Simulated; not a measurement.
The input, for the program:

```yaml
crystal:
  periodic: [false, false, false]
  atoms:
    - {symbol: Si, position_ang: [0.000000, 0.000000, 0.000000]}
    - {symbol: B, position_ang: [0.000000, 0.000000, 2.094900]}
basis:
  gaussian: {orbitals: cc-pVDZ}
total_charge: 1
magnetization: {spin_polarized: false, initial_magnetization: 12}
correlation: {active_space: {window: {electrons: 6, orbitals: 6}, fixed_orbitals: true, states: [{multiplicity: 5, weights: [0.5, 1, 0.5, 1]}], root: 0}}
accuracy: high
scf: {lower_state_search: light}
```

```sh
$ dft run in.yaml --threads 1 --pin off --events-out ev --progress --plain --max-ram 2393MiB
```

(1) How does this run end?

## Answers

(1) Stopped by an error. The input was made wrong on purpose (far too many unpaired electrons), so the run isn't a sound calculation of what was asked.
```
618 factors; integrals over basis functions are off by at most 2.9e-9 eV
mean field evaluation 1: about -8104.7608 eV, gradient 1.3e1 eV
mean field evaluation 2: about -8107.3821 eV, gradient 1.4e1 eV
mean field evaluation 4: about -8109.0233 eV, gradient 2.2e0 eV
mean field evaluation 8: about -8109.3243 eV, gradient 1.1e0 eV
mean field evaluation 16: about -8109.3682 eV, gradient 3.8e-2 eV
mean field evaluation 32: about -8111.2664 eV, gradient 3.3e-4 eV
mean field evaluation 64: about -8111.1296 eV, gradient 1.1e0 eV
mean field evaluation 96: about -8109.8819 eV, gradient 7.9e-1 eV
mean field evaluation 128: about -8109.3682 eV, gradient 3.0e-3 eV
mean field evaluation 160: about -8110.9593 eV, gradient 3.1e0 eV
mean field -8111.26640636 eV, -298.0835424199 hartree, gradient 2.2e-8 eV, S^2 42.000000; 10 other end points of the search recorded, 0 dependent functions left out
reference -8111.26640636 eV, -298.0835424199 hartree; 15, 3 occupied and 17, 29 virtual orbitals, 618 factors
Error: 6 electrons in 6 orbitals form no window around the highest filled level of the reference
```

The run behind this (2 atoms in its input) lasted 0.91 s of wall time on one thread of Arm Neoverse V2. The host was shared, so the time is rough. The program was a development build.
